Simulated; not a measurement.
Born–Oppenheimer molecular dynamics of ClH4NSi (7 atoms, charge 0, multiplicity 1). It starts from a relaxed structure.

All numbers below come from RKS LDA/STO-3G.

```yaml
ensemble: NVT, Langevin thermostat
time_step: 0.25 fs
steps_asked: 150
set_temperature: 3000 K
friction: 0.001 /fs
seed: 471538
```

First frame:

```xyz
7
Properties=species:S:1:pos:R:3
Si 0.001 0.051 0.063
N 0.070 0.180 1.765
H -0.823 0.226 2.297
H 0.756 -0.409 2.281
H 1.349 0.149 -0.465
H -0.914 1.059 -0.441
Cl -0.753 -1.801 -0.662
```

Q: What does the run give?

A: The run went to its last step.

```
steps done                                               : 150
time covered                                             : 37.5 fs
mean temperature over the second half                    : 1501 K
spread of the potential energy over the second half      : 24.9 meV per atom
mean potential energy of the second half above the start : 126.7 meV per atom
```

The mean temperature of the second half is 50 % below the set value. A run of 0.037 ps of so small a system gives no equilibrium averages. Limits of this set-up: minimal basis.

Q: What happens to the structure?

A: The same pairs are bonded in the first frame and the last. Pairs count as bonded within 1.25 times the sum of covalent radii (0.12 Å more for H–H). This is one draw of velocities; another would differ in detail.

Q: How do temperature and energy run in time?

A: 
| time (fs) | T (K) | potential energy less start (eV) |
| --- | --- | --- |
| 0 | 2571 | 0.000 |
| 1.25 | 2381 | 0.169 |
| 2.5 | 2093 | 0.498 |
| 3.75 | 1819 | 0.713 |
| 5 | 1707 | 0.783 |
| 6.25 | 1547 | 0.946 |
| 7.5 | 1230 | 1.264 |
| 8.75 | 949 | 1.406 |
| 10 | 932 | 1.426 |
| 11.25 | 894 | 1.492 |
| 12.5 | 966 | 1.440 |
| 13.75 | 1196 | 1.225 |
| 15 | 1393 | 1.037 |
| 16.25 | 1342 | 1.053 |
| 17.5 | 1368 | 1.036 |
| 18.75 | 1521 | 0.923 |
| 20 | 1437 | 0.968 |
| 21.25 | 1266 | 1.085 |
| 22.5 | 1317 | 1.059 |
| 23.75 | 1492 | 0.891 |
| 25 | 1595 | 0.818 |
| 26.25 | 1608 | 0.813 |
| 27.5 | 1782 | 0.630 |
| 28.75 | 1856 | 0.566 |
| 30 | 1662 | 0.764 |
| 31.25 | 1480 | 0.910 |
| 32.5 | 1620 | 0.812 |
| 33.75 | 1654 | 0.740 |
| 35 | 1356 | 0.956 |
| 36.25 | 1133 | 1.155 |
| 37.5 | 1026 | 1.292 |

Time of the run: 110 s on 1 thread of Arm Neoverse V1 (shared host), peak memory 0.075 GiB.
